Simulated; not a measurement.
`N#CC=C=O` + `C1=CCCC1` → `N#CC1=CCCC1` + `C=C=O` at 500 K and 1 bar (formal exchange of groups at a C–C bond).

Calculated with an electronic-structure code (gas phase, PBE0-D4/def2-TZVP geometries, no zero-point term in ΔE). CCSD(T)/CBS adds triple-zeta CCSD(T) − MP2 to the extrapolated MP2 energy (def2 sets, frozen cores). This one scheme is used for every species.

| species | CCSD(T)/CBS energy (Eh) | H − E (kJ/mol) | S (J/(mol·K)) |
| --- | --- | --- | --- |
| `N#CC=C=O` | -244.56750 | 115.4 | 331.0 |
| `C1=CCCC1` | -195.06189 | 343.9 | 344.5 |
| `N#CC1=CCCC1` | -287.20297 | 351.1 | 397.9 |
| `C=C=O` | -152.43640 | 106.8 | 271.2 |

H − E and S are ideal-gas, rigid-rotor, harmonic terms from PBE0-D4/def2-TZVP, for one conformer and one mirror image of each species. 1 Eh = 2625.50 kJ/mol, R = 8.31446 J/(mol·K).

Q: By hand: ΔE, ΔH, ΔS and ΔG.

A: ΔE = (-287.20297) + (-152.43640) − (-244.56750) − (-195.06189) = -0.00998 Eh = -26.2 kJ/mol. Δ(H − E) = 351.1 + 106.8 − 115.4 − 343.9 = -1.4, so ΔH = -27.6 kJ/mol. ΔS = 397.9 + 271.2 − 331.0 − 344.5 = -6.4 J/(mol·K). ΔG = -27.6 − 500 × (-6.4)/1000 = -24.4 kJ/mol.

Q: By hand: the equilibrium constant, and the temperature at which ΔG would vanish if ΔH and ΔS stayed fixed.

A: log₁₀ K = −ΔG/(RT ln 10) = 2.5. ΔG = 0 at ΔH/ΔS = 4312 K, far beyond where these terms or the molecules hold.

The number of gas molecules stays the same, so ΔS is small and ΔH decides. A doubt of 5 kJ/mol in ΔE shifts log₁₀ K by 0.5 here. Other conformers and mirror images would add mixing entropy, several J/(mol·K) or more a flexible species. These are equilibria of isolated gas molecules and say nothing of rates. Largest T1 diagnostic: 0.017 (customary marks: 0.02 for closed shells, 0.045 for open ones).

Wall-clock times of runs on species here (5 to 14 atoms): PBE0-D4/def2-TZVP relaxation (4 runs), 6 to 21 s each on 2 to 4 threads, plus one NVIDIA H100 GPU for one of the runs; PBE0-D4/def2-TZVP vibrational analysis (4 runs), 21 s to 2.7 min each on 2 to 4 threads, plus one NVIDIA H100 GPU for one of the runs. They ran on AMD EPYC 7R13 or Arm Neoverse V1 (where recorded). Some hosts and some GPUs were shared, and the program was a development build.
